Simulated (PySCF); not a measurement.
Diamond: correlation energy from several methods in one and the same small orbital space (PySCF; 2 atoms at the zone centre, 8 electrons in 17 orbitals, empty ones MP2 natural orbitals of a TZ basis, lattice constant set to 3.567 Å). It tests the methods against each other and lies far from the crystal's limit.

Full CI gives -3.0438 eV per atom.

Question: What share of it do MP2, CCSD, CCSD(T), CCSDT, CCSDT(Q), CCSDTQ recover?

Answer: MP2 72.1 %; CCSD 97.2 %; CCSD(T) 99.0 %; CCSDT 99.4 %; CCSDT(Q) 99.8 %; CCSDTQ 100.0 %.

```csv
method,E_corr (eV per atom),share of full CI (%),error (meV)
MP2,-2.1931,72.1,851
CCSD,-2.9600,97.2,84
CCSD(T),-3.0127,99.0,31
CCSDT,-3.0268,99.4,17
CCSDT(Q),-3.0391,99.8,5
CCSDTQ,-3.0427,100.0,1
full CI,-3.0438,100.0,0
```

The Hartree–Fock determinant has a weight of 0.87 in the full CI state.

MP2, (T) and (Q) use filled levels shifted down by the Madelung term, which in so small a cell is a large part of the gap, so these rows hang on it.
